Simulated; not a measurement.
## 1T (CdI2-type) ZrS2

The numbers are results of PBE0-D3(BJ) (PAW), not measurements.

Cell: relaxed with PBE-D3(BJ): a = b = 3.635 Å, c = 5.720 Å, α = β = 90.00°, γ = 120.00°.

```json
{
  "interlayer_binding_energy": "29.4 meV/Å²"
}
```

Note: exact exchange on metals is sensitive to the k mesh and can open a false gap.

The program is a code for electronic structure.
